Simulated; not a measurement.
Calculated with an electronic-structure code (gas phase, PBE0-D4/def2-TZVP geometries, no zero-point term in ΔE). CBS: MP2 limit from def2 TZ/QZ plus the TZ coupled-cluster correction, frozen cores. This one scheme is used for every species. Functionals use def2-TZVPP. One conformer a species, not always the lowest.

`CC(C)CCO` + H₂ → propane + ethanol  (hydrogenolysis of a C–C bond)

```
        level  ΔE (kcal/mol)
       B97M-V          -14.8
      r2SCAN0          -15.1
        BHLYP          -18.5
CCSD/def2-SVP          -13.9
```

Question: What does CCSD(T)/CBS give? (Estimate.)

Answer: the program gave: -12.8 kcal/mol. The listed levels differ from it by -2.0, -2.3, -5.7, -1.1 kcal/mol.

Largest T1 diagnostic among the species: 0.009.

Leaving LDA and LC-ωPBE aside and taking each functional with its dispersion term where it has one, the values, not all of them listed here, spread over 4.3 kcal/mol, from B2PLYP to revPBE-D4. LDA lies +4.9 kcal/mol from PBE without D4. In def2-TZVPP, CCSD(T) changes the Hartree–Fock value by +8.1 kcal/mol (the triples alone add +1.5 kcal/mol) and MP2 changes it by +9.5 kcal/mol.

CCSD(T)/CBS has its own doubt, a few kJ/mol and more with outer-core shells, so smaller differences from it don't rank the levels.

Wall times of runs on species here (2 to 18 atoms): revPBE-D4/def2-TZVPP single point (4 runs), 0.1 to 3.2 s each on 2 threads, plus one NVIDIA H100 GPU for one of the runs; PBE0-D4/def2-TZVP vibrational analysis (3 runs), 0.15 s to 1.7 min each on 2 threads. The processor was AMD EPYC 7R13 (where recorded). Some hosts and some GPUs were shared with other jobs. The program was a development build.
